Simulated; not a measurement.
`Cc1cccnc1`, relaxed with RKS PBE0-D4/def2-TZVP from a PBE-D4/def2-SVP geometry. The force threshold is 0.005 eV/Å; the program also tests the step.

Charge 0, multiplicity 1.

Start:

```xyz
14

C    -0.651    1.944   -0.452
C    -0.109    0.572   -0.148
C    -0.885   -0.412    0.495
C    -0.337   -1.680    0.727
C     0.980   -1.928    0.307
N     1.742   -1.007   -0.301
C     1.203    0.202   -0.514
H    -1.302    2.318    0.365
H    -1.265    1.934   -1.378
H     0.164    2.678   -0.608
H    -1.914   -0.182    0.815
H    -0.920   -2.467    1.230
H     1.441   -2.919    0.473
H     1.854    0.947   -1.010
```

(1) By how much does the energy fall, and how many steps does the optimiser take? (An estimate is asked.)

(2) Which bonds change most? (Best estimate.)

(3) Give the relaxed structure. (An estimate is asked.)

Answers

(1) Computed: 0.09 eV, in 22 steps, 3 of them rejected.

(2) The calculation gave: C2–C7 from 1.412 to 1.391 Å; C7–H14 from 1.107 to 1.088 Å; C5–H13 from 1.105 to 1.087 Å; C1–H9 from 1.111 to 1.093 Å.

(3) Computed: 
```xyz
14

C    -0.645    1.926   -0.448
C    -0.110    0.560   -0.155
C    -0.895   -0.429    0.427
C    -0.348   -1.675    0.676
C     0.978   -1.897    0.333
N     1.748   -0.971   -0.222
C     1.206    0.219   -0.454
H    -0.991    2.419    0.464
H    -1.495    1.879   -1.134
H     0.119    2.559   -0.902
H    -1.929   -0.222    0.683
H    -0.936   -2.464    1.128
H     1.440   -2.864    0.514
H     1.859    0.961   -0.910
```

Wall-clock times of runs on this molecule (14 atoms): PBE0-D4/def2-SVP single point, 3.1 s on 2 threads; PBE0-D4/def2-TZVP relaxation, 67 s on one NVIDIA H100 GPU, with 2 threads; PBE0-D4/def2-TZVP vibrational analysis, 2.9 min on one NVIDIA H100 GPU, with 2 threads. The processor was AMD EPYC 7R13. The hosts and some GPUs were shared, and the program was a development build.
